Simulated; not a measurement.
# SO (SMILES O=S): levels of theory compared

Aim: a comparison of 5 runs (UHF/def2-SVP, UB2PLYP/pcseg-1, UB3LYP/6-31G*, UPBE0/6-31+G*, UCCSD(T)/6-31+G*) of SO. 

The results are computed with an electronic-structure code.

13 further runs of the same task are left out: 3 that didn't finish, 10 set aside as unsound or not needed.

### 1 The molecule

SO has 2 atoms, charge 0, and is taken as a triplet. As SMILES, `O=S`. Geometry: the measured bond length.

Bond lengths: O1–S2 1.481 Å.

### 2 Energy and forces at UHF/def2-SVP (run 1)

molecule.yaml reads:

```yaml
crystal:
  periodic: [false, false, false]
  atoms:
    - {symbol: O, position_ang: [0.000000, 0.000000, 0.000000]}
    - {symbol: S, position_ang: [0.000000, 0.000000, 1.481087]}
basis:
  gaussian:
    orbitals: def2-SVP
magnetization:
  spin_polarized: true
  initial_magnetization: 2
hamiltonian:
  xc: hf
accuracy: high
output: {forces: true, orbitals: {seedname: orbitals}}
```

Started as:

```bash
dft run molecule.yaml --threads 1 --pin off --max-ram 2610MiB --events-out events.jsonl --progress --plain --runs-dir runs
```

What it wrote:

```text
Warning: RAYON_NUM_THREADS=1 ignored (pool sized by the plan → 1); use --threads N
Functional definition: HF
  name "HF"
  exchange = exact_x
  correlation = 0
539 factors; integrals over basis functions are off by at most 3.6e-9 eV
mean field evaluation 1: about -12846.4496 eV, gradient 1.8e1 eV
mean field evaluation 2: about -12846.5318 eV, gradient 1.8e1 eV
mean field evaluation 4: about -12847.9324 eV, gradient 2.2e0 eV
mean field evaluation 8: about -12847.9775 eV, gradient 2.0e-1 eV
mean field evaluation 16: about -12847.9787 eV, gradient 2.4e-8 eV
mean field evaluation 32: about -12846.6949 eV, gradient 5.3e0 eV
mean field -12847.97868680 eV, -472.1545080671 hartree, gradient 2.2e-8 eV, S^2 2.035595; 0 other end points of the search recorded, 0 dependent functions left out
the calculation of the forces begins
reference -12847.97868680 eV, -472.1545080671 hartree; 13, 11 occupied and 19, 21 virtual orbitals, 539 factors
Total energy: -12847.97868680 eV, -472.1545080671 hartree
Atom 0 at     0.000000     0.000000     0.000000 Å, force    -0.000000     0.000000     1.233276 eV/Å
Atom 1 at     0.000000     0.000000     1.481087 Å, force     0.000000     0.000000    -1.233276 eV/Å
Dipole moment:    -0.000000     0.000000     0.426168 e Å
```

It took 0.49 s on 1 thread of Arm Neoverse V1, shared host.

### 3 Energy and gradient at UB2PLYP/pcseg-1 (run 2)

molecule.yaml reads:

```yaml
crystal:
  periodic: [false, false, false]
  atoms:
    - {symbol: O, position_ang: [0.000000, 0.000000, 0.000000]}
    - {symbol: S, position_ang: [0.000000, 0.000000, 1.481087]}
basis:
  gaussian: {orbitals: pcseg-1.json}
magnetization: {spin_polarized: true, initial_magnetization: 2}
hamiltonian: {xc: {name: B2PLYP}}
correlation: {frozen_orbitals: {O: 1, S: 5}}
accuracy: high
output: {forces: true, orbitals: {seedname: orbitals}}
```

The basis set pcseg-1 is read from a file made from the Basis Set Exchange's data (not shown).

Started as:

```bash
dft run molecule.yaml --threads 1 --pin off --max-ram 2610MiB --events-out events.jsonl --progress --plain --runs-dir runs
```

What it wrote:

```text
Warning: RAYON_NUM_THREADS=1 ignored (pool sized by the plan → 1); use --threads N
Functional definition: B2PLYP
  name "B2PLYP"
  parameter a = 0.53
  parameter c = 0.27
  exchange = (1 - a)*b88_x + a*exact_x
  correlation = (1 - c)*lyp_c + c*(mp2_os + mp2_ss)
555 factors; integrals over basis functions are off by at most 4.0e-9 eV
mean field evaluation 1: about -12868.8516 eV, gradient 2.5e1 eV
mean field evaluation 2: about -12869.0360 eV, gradient 2.6e1 eV
mean field evaluation 4: about -12871.5140 eV, gradient 1.6e0 eV
mean field evaluation 8: about -12871.5425 eV, gradient 2.2e-1 eV
mean field evaluation 16: about -12871.5432 eV, gradient 3.0e-5 eV
mean field -12871.54323176 eV, -473.0204891217 hartree, gradient 9.6e-8 eV, S^2 2.016210; 0 other end points of the search recorded, 0 dependent functions left out
6 core orbitals not correlated: weight in the atoms' cores, before any rotation towards them, 1.000 or more for the frozen orbitals, at most 0.000 for the correlated occupied ones
reference -12871.54324750 eV, -473.0204897002 hartree; 7, 5 occupied and 19, 21 virtual orbitals, 555 factors
second order -9.96956301 eV of doubles, -0.00000000 eV of singles
the calculation of the forces begins
Total energy: -12874.23502951 eV, -473.1194108647 hartree
Atom 0 at     0.000000     0.000000     0.000000 Å, force     0.000000    -0.000000    -2.492786 eV/Å
Atom 1 at     0.000000     0.000000     1.481087 Å, force     0.000000     0.000000     2.492786 eV/Å
Dipole moment:    -0.000000    -0.000000     0.349443 e Å
```

Wall time 5.4 s (1 thread of Arm Neoverse V1, shared host).

Runs 3 to 4 aren't shown in full; the table further down has their settings and results.

### 4 Energy and gradient at UCCSD(T)/6-31+G(d) (spherical functions) (run 5)

run.yaml reads:

```yaml
crystal:
  periodic: [false, false, false]
  atoms:
    - {symbol: O, position_ang: [0.000000, 0.000000, 0.000000]}
    - {symbol: S, position_ang: [0.000000, 0.000000, 1.481087]}
basis:
  gaussian: {orbitals: 6-31+G_st_-spherical.json}
magnetization: {spin_polarized: true, initial_magnetization: 2}
correlation: {method: ccsd_t, frozen_orbitals: {O: 1, S: 5}}
accuracy: high
scf: {omitted_lower_state_checks: [cluster_reference, increment]}
output: {forces: true, orbitals: {seedname: orbitals}}
```

The basis set 6-31+G* is read from a file made from the Basis Set Exchange's data (not shown).

Started as:

```bash
dft run run.yaml --threads 1 --pin off --max-ram 2610MiB --events-out events.jsonl --progress --plain --runs-dir runs
```

What it wrote:

```text
Warning: RAYON_NUM_THREADS=1 ignored (pool sized by the plan → 1); use --threads N
[... 13 lines left out ...]
6 core orbitals not correlated: weight in the atoms' cores, before any rotation towards them, 1.000 or more for the frozen orbitals, at most 0.000 for the correlated occupied ones
[... 25 lines left out ...]
Total energy: -12861.12291733 eV, -472.6375496298 hartree
[... 2 lines left out ...]
Dipole moment:     0.000000    -0.000000     0.398474 e Å
Checks for a lower state left out: cluster_reference, increment
```

It took 5.1 s on 1 thread of Arm Neoverse V1, shared host.

### 5 The series

```
run                                   level  frozen core orbitals  Cartesian functions  energy (Eh)  dipole moment (D)  HOMO energy (eV)  LUMO energy (eV)  wall time
  1                            UHF/def2-SVP                     –                   no  -472.154508               2.05            -11.46              1.53     0.49 s
  2                         UB2PLYP/pcseg-1                     6                   no  -473.119411               1.68             -8.99             -1.60      5.4 s
  3     UB3LYP/6-31G* (Cartesian functions)                     –                  yes  -473.351176               1.50             -7.03             -3.27      2.2 s
  4     UPBE0/6-31+G* (spherical functions)                     –                   no  -473.121622               1.72             -7.64             -3.32      2.8 s
  5  UCCSD(T)/6-31+G* (spherical functions)                     6                   no  -472.637550               1.91            -11.61              0.77      5.1 s
```

### 6 Summary of results

```
                                                         quantity          value
                                              run 5: total energy  -472.63755 Eh
                        run 5: dipole moment (correlated density)         1.91 D
run 5: HOMO energy (Hartree–Fock orbitals) (highest over α and β)      -11.61 eV
 run 5: LUMO energy (Hartree–Fock orbitals) (lowest over α and β)        0.77 eV
               run 5: correlation energy (6 core orbitals frozen)     -306.6 mEh
                                            run 5: (T) correction      -9.67 mEh
                         run 5: ⟨S²⟩ of the reference determinant          2.043
                                             run 5: T1 diagnostic          0.018
                                  run 5: largest force on an atom     2.191 eV/Å
```

The dipole moment (its size) runs from 1.50 D (UB3LYP/6-31G*) to 2.05 D (UHF/def2-SVP). The two ends differ in method and basis. Totals of different functionals can't be ranked against each other. All runs together took 16 s, the longest 5.4 s.
